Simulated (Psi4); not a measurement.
**P2H4 (diphosphine) at B3LYP/6-31G(d) (Cartesian functions)**

What is the vertical ionisation energy of P2H4 (diphosphine) at B3LYP/6-31G* (Cartesian functions)? 

Program for the calculation: Psi4 1.11.

2 further runs of the same task are left out: 2 set aside as unsound or not needed.

## (1) The system as given

The species is P2H4 (6 atoms), meant as a singlet with charge 0. As SMILES, `PP`. The coordinates come from a PBE0-D4/def2-TZVP relaxation. This is one conformer, not always the lowest.

Bond lengths: P1–P2 2.227 Å, P1–H3 1.422 Å, P1–H4 1.422 Å, P2–H5 1.422 Å, P2–H6 1.422 Å. Angles: P1–P2–H5 93.6°, P1–P2–H6 93.6°, P2–P1–H3 93.6°, P2–P1–H4 93.6°, H5–P2–H6 92.0°, H3–P1–H4 92.0°.

## (2) Energy and forces at B3LYP/6-31G(d) (Cartesian functions)

h4p2.xyz

```xyz
6
H4P2
P      0.365100    -1.048800    -0.082300
P     -0.365200     1.049100     0.078100
H     -0.497000    -1.521600     0.945000
H     -0.572100    -1.392900    -1.094900
H      0.502800     1.524600    -0.942900
H      0.566400     1.389600     1.097000
```

run_ase.py

```python
import numpy as np
from ase.calculators.psi4 import Psi4
from ase.io import read

atoms = read('h4p2.xyz')
calc = Psi4(atoms=atoms, method='b3lyp', basis='6-31G*', memory='1600MB', num_threads=1, charge=0, multiplicity=1, label='psi4-calc')
calc.psi4.set_options({'puream': False, 'e_convergence': 1e-09, 'd_convergence': 1e-08, 'scf_type': 'pk', 'dft_radial_points': 99, 'dft_spherical_points': 590})
atoms.calc = calc

forces = atoms.get_forces()
print(f'energy: {atoms.get_potential_energy():.6f} eV')
print('forces / eV A^-1')
print(np.round(forces, 5))
```

The run is started by

```
$ python run_ase.py
```

psi4-calc.dat:

```text
[...]
  Running in c1 symmetry.
[...]
  Nuclear repulsion =   88.619053933149516
[...]
  Multiplicity = 1
[...]
  Nalpha       = 17
  Nbeta        = 17
[...]
    Number of basis functions: 46
[...]
   @RKS iter   1:  -685.03815033950116   -2.59769e-01   6.06916e-03 ADIIS/DIIS
[...]
   @RKS iter   9:  -685.09443421430069   -2.04636e-12   4.31345e-09 DIIS
[...]
    Orbital Energies [Eh]
    ---------------------
    Doubly Occupied:
       1A    -77.085856     2A    -77.085837     3A     -6.560723
       4A     -6.560695     5A     -4.722371     6A     -4.722322
       7A     -4.722314     8A     -4.722161     9A     -4.718305
      10A     -4.718234    11A     -0.691112    12A     -0.591920
      13A     -0.416973    14A     -0.370565    15A     -0.346435
      16A     -0.327264    17A     -0.242418
[...]
  @RKS Final Energy:  -685.09443421430069
   => Energetics <=
    Nuclear Repulsion Energy =             88.6190539331495160
    One-Electron Energy =               -1122.6984819082049398
    Two-Electron Energy =                 387.6377687729631134
    DFT Exchange-Correlation Energy =     -38.6527750122083020
    Empirical Dispersion Energy =           0.0000000000000000
    VV10 Nonlocal Energy =                  0.0000000000000000
    Total Energy =                       -685.0944342143006907
[...]
 Multipole Moments:
 ------------------------------------------------------------------------------------
     Multipole            Electronic (a.u.)      Nuclear  (a.u.)        Total (a.u.)
 ------------------------------------------------------------------------------------
 L = 1.  Multiply by 2.5417464519 to convert [e a0] to [Debye]
 Dipole X            :         -0.0001736            0.0002725            0.0000989
 Dipole Y            :          0.0007380           -0.0008175           -0.0000795
 Dipole Z            :         -0.0097393            0.0114446            0.0017052
 Magnitude           :                                                    0.0017099
[...]
  -Total Gradient:
     Atom            X                  Y                   Z
    ------   -----------------  -----------------  -----------------
       1       -0.002013469886     0.007121732213     0.000534158193
       2        0.002042993536    -0.007107327135    -0.000527767506
       3        0.000383843340     0.001752620154    -0.001511652452
       4        0.000492379754     0.001548105985     0.001691104811
       5       -0.000399234796    -0.001761874652     0.001518303514
       6       -0.000506512689    -0.001553254775    -0.001704166424
[...]
```

The script printed:

```text
energy: -18642.369113 eV
forces / eV A^-1
[[ 0.10354 -0.36621 -0.02747]
 [-0.10505  0.36547  0.02714]
 [-0.01974 -0.09012  0.07773]
 [-0.02532 -0.07961 -0.08696]
 [ 0.02053  0.0906  -0.07807]
 [ 0.02605  0.07987  0.08763]]
```

Wall time 9.6 s (1 thread of Intel Xeon Platinum 8223CL at 3.00GHz (Skylake/Cascade Lake), shared host); peak memory 0.64 GiB.

## (3) The doublet cation: a single-point energy at UB3LYP/6-31G(d) (Cartesian functions)

input.json

```json
{
  "schema_name": "qcschema_input",
  "schema_version": 1,
  "molecule": {
    "schema_name": "qcschema_molecule",
    "schema_version": 2,
    "symbols": ["P", "P", "H", "H", "H", "H"],
    "geometry": [0.68993901, -1.98194476, -0.15552446, -0.69012798, 1.98251168, 0.14758761, -0.93919388, -2.87540727, 1.78579119, -1.08111232, -2.63219952, -2.06906113, 0.9501543, 2.88107645, -1.78182276, 1.07034088, 2.62596342, 2.07302956],
    "molecular_charge": 1,
    "molecular_multiplicity": 2,
    "fix_symmetry": "c1",
    "fix_com": true,
    "fix_orientation": true
  },
  "driver": "energy",
  "model": {
    "method": "b3lyp",
    "basis": "6-31G*"
  },
  "keywords": {
    "reference": "uks",
    "puream": false,
    "e_convergence": 1e-09,
    "d_convergence": 1e-08,
    "scf_type": "pk",
    "dft_radial_points": 99,
    "dft_spherical_points": 590,
    "maxiter": 100,
    "scf_properties": ["DIPOLE", "MAYER_INDICES", "QUADRUPOLE"]
  }
}
```

The run is started by

```
$ psi4 --qcschema input.json -n 1 --memory 1600MB
```

stdout:

```text
[...]
  Running in c1 symmetry.
[...]
  Nuclear repulsion =   88.619053925091251
[...]
  Multiplicity = 2
[...]
  Nalpha       = 17
  Nbeta        = 16
[...]
    Number of basis functions: 46
[...]
   @UKS iter   1:  -684.74896837057952    2.94133e-02   3.27136e-03 DIIS/ADIIS
[...]
   @UKS iter  12:  -684.76228379723125    3.41061e-13   8.72833e-09 DIIS
[...]
   @S^2 Observed:                7.589466863E-01
[...]
    Orbital Energies [Eh]
    ---------------------
    Alpha Occupied:
       1A    -77.360425     2A    -77.360407     3A     -6.833582
       4A     -6.833554     5A     -4.998366     6A     -4.998135
       7A     -4.993090     8A     -4.993087     9A     -4.992264
      10A     -4.992209    11A     -0.945306    12A     -0.844625
      13A     -0.654495    14A     -0.606940    15A     -0.591716
      16A     -0.591404    17A     -0.518897
    Alpha Virtual:
      18A     -0.253840    19A     -0.208617    20A     -0.197207
      21A     -0.172429    22A     -0.107622    23A      0.026212
      24A      0.054911    25A      0.065856    26A      0.093427
[...]
  @UKS Final Energy:  -684.76228379723125
   => Energetics <=
    Nuclear Repulsion Energy =             88.6190539250912508
    One-Electron Energy =               -1113.8412418931670800
    Two-Electron Energy =                 378.8640343260657346
    DFT Exchange-Correlation Energy =     -38.4041301552213667
    Empirical Dispersion Energy =           0.0000000000000000
    VV10 Nonlocal Energy =                  0.0000000000000000
    Total Energy =                       -684.7622837972314755
[...]
 Multipole Moments:
 ------------------------------------------------------------------------------------
     Multipole            Electronic (a.u.)      Nuclear  (a.u.)        Total (a.u.)
 ------------------------------------------------------------------------------------
 L = 1.  Multiply by 2.5417464519 to convert [e a0] to [Debye]
 Dipole X            :          0.0025858           -0.0026456           -0.0000597
 Dipole Y            :         -0.0077180            0.0079369            0.0002189
 Dipole Z            :          0.1087314           -0.1111159           -0.0023845
 Magnitude           :                                                    0.0023953
 L = 2.  Multiply by 1.3450342976 to convert [e a0^2] to [Debye ang]
 Quadrupole XX       :        -36.7581430           18.3836988          -18.3744443
 Quadrupole XY       :         29.5304858          -29.9397054           -0.4092196
[...]
```

The result, in JSON:

```text
{
 "driver": "energy",
 "model": {
  "method": "b3lyp",
  "basis": "6-31G*"
 },
 "success": true,
 "return_result": -684.7622837972312,
 "properties": {
  "calcinfo_nbasis": 46,
  "calcinfo_nmo": 46,
  "calcinfo_nalpha": 17,
  "calcinfo_nbeta": 16,
  "calcinfo_natom": 6,
  "nuclear_repulsion_energy": 88.61905392509125,
  "return_energy": -684.7622837972312,
  "scf_one_electron_energy": -1113.841241893167,
  "scf_two_electron_energy": 378.86403432606573,
  "scf_xc_energy": -38.40413015522137,
  "scf_dipole_moment": [-5.97266407480479e-05, 0.00021892835025072443, -0.002384507550517362],
  "scf_total_energy": -684.7622837972312,
  "scf_iterations": 12
 }
}
```

It took 14 s on 1 thread of Intel Xeon Platinum 8223CL at 3.00GHz (Skylake/Cascade Lake), shared host; peak memory 0.63 GiB.

## (4) Outcome

Level: B3LYP/6-31G* (Cartesian functions).

| quantity | value |
| --- | --- |
| singlet P2H4: total energy | -685.09443 Eh |
| singlet P2H4: dipole moment | 0.00 D |
| singlet P2H4: HOMO energy | -6.60 eV |
| singlet P2H4: LUMO energy | -0.24 eV |
| singlet P2H4: HOMO–LUMO gap | 6.35 eV |
| singlet P2H4: largest force on an atom | 0.382 eV/Å |
| doublet cation: total energy | -684.76228 Eh |
| doublet cation: HOMO energy (highest over α and β) | -14.12 eV |
| doublet cation: LUMO energy (lowest over α and β) | -11.46 eV |
| doublet cation: ⟨S²⟩ | 0.759 |
| vertical ionisation energy (to the doublet cation) | 9.038 eV |

What this shows: Removing an electron at fixed nuclei costs 9.04 eV (872 kJ/mol). The largest force (singlet P2H4) is 0.38 eV/Å: the shape isn't a stationary point for this species at this level. −ε(HOMO) before ionisation, 6.60 eV, is 2.44 eV below this ionisation energy.
